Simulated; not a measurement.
Pulling on the O1–H2 bond and 1 like it together in H2O (SMILES O) (multiplicity 1 held, fragments rigid). Energies count from the point at 0.963 Å.
Geometry at that point (charge 0, multiplicity 1):
```xyz
3

O     -0.0006     0.1169     0.0000
H     -0.7628    -0.4711     0.0000
H      0.7672    -0.4639     0.0000
```

R- and RO- levels are restricted; in cc, def2 and unpolarised 6-31G sets they are followed outwards from rest. Unrestricted levels (U-) break spin symmetry where that is lower. Curves can end on different states.

Cores are frozen in the correlated methods.

Codes used: the program. Values without a source in brackets are computed.

Energies in kJ/mol.

| R (Å) | U-HF/cc-pVDZ | R-MP2/cc-pVDZ | U-MP2/cc-pVDZ | R-CCSD/cc-pVDZ | U-CCSD(T)/cc-pVDZ |
|---|---|---|---|---|---|
| 0.770 | 276 | 310 | 310 | 311 | ? |
| 0.866 | 43 | 60 | 60 | 60 | 62 |
| 0.963 | 0 | 0 | 0 | 0 | 0 |
| 1.059 | 56 | 38 | 38 | 37 | ? |
| 1.155 | 161 | 123 | 123 | 122 | 119 |
| 1.300 | 355 | 285 | 285 | 280 | 273 |
| 1.444 | 500 | 449 | 585 | 438 | 433 |
| 1.685 | 587 | 682 | 785 | 655 | ? |
| 1.925 | 610 | 849 | 847 | 800 | 786 |
| 2.214 | 616 | 965 | 870 | 882 | 850 |
| 2.599 | 618 | 989 | 878 | 897 | 868 |
| 3.081 | 618 | 855 | 880 | 884 | 872 |

Some entries are withheld; supply them.


- 1.059, U-CCSD(T)/cc-pVDZ: 36
- 0.770, U-CCSD(T)/cc-pVDZ: 312
- 1.685, U-CCSD(T)/cc-pVDZ: 651

Doubts at one or more of the structures used: a spin-contaminated determinant (U-HF/cc-pVDZ, U-MP2/cc-pVDZ, U-CCSD(T)/cc-pVDZ); a restricted determinant that unrestricted orbitals would lower (R-MP2/cc-pVDZ, R-CCSD/cc-pVDZ); other coupled-cluster roots lie near (R-CCSD/cc-pVDZ); T1 above 0.05 (R-CCSD/cc-pVDZ, U-CCSD(T)/cc-pVDZ); the program's own flag: large difference (U-CCSD(T)/cc-pVDZ).
